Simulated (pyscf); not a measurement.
`[NH][Sn]([NH2])([NH2])[NH2]` [doublet] + `[H][H]` → `[NH2][Sn]([NH2])([NH2])[NH2]` + `[H]` [doublet], a hydrogen abstraction (doublet surface; H–H broken, H–N formed). Optimised with ωB97X-D3(BJ)/def2-SVP in PySCF. Energies in kJ/mol from the separated reactants.

Small-basis levels: PySCF, no dispersion term, spherical d functions. AM1 to PM7: differences of heats of formation from MOPAC, which are fitted to 298 K values and so differ in kind from electronic energies by zero-point and thermal terms. GFN2-xTB: tblite, with a spin-polarisation term added for open shells, which plain GFN2-xTB lacks and which shifts the energies of radicals and of the H atom. Open shells are spin-unrestricted. 

```csv
level,barrier,reaction energy
HF/6-31G*+LANL2DZ,93.9,-10.6
SVWN5/6-31G*+LANL2DZ,-38.7,-53.3
PBE/6-31G*+LANL2DZ,(withheld),-23.9
M06-2X/6-31G*+LANL2DZ,31.8,-33.0
PBE/def2-SVP,-4.9,-33.0
B3LYP/def2-SVP,(withheld),-14.6
GFN2-xTB,-19.0,-94.7
AM1,94.0,+10.2
PM6,88.6,+125.7
ωB97M-D3(BJ)/def2-TZVP,(withheld),-28.5
```

### Question
Some entries are withheld; supply them.

### Answer

- PBE/6-31G*+LANL2DZ, barrier: 6.2
- B3LYP/def2-SVP, barrier: 17.5
- ωB97M-D3(BJ)/def2-TZVP, barrier: 28.2

Against the last row the barrier runs from -67.0 (SVWN5/6-31G*+LANL2DZ) to +65.7 kJ/mol (AM1). At SVWN5/6-31G*+LANL2DZ, PBE/def2-SVP, GFN2-xTB, PM6 this geometry lies under one side, so the entry may be no barrier of that level: it is a single point on another level's saddle. ωB97M-D3(BJ)/def2-TZVP has limits of its own. One saddle was located; it need not be the lowest between these sides. The angle at the transferred H is 155°. In the def2 sets elements past Kr carry core potentials, without spin-orbit coupling.
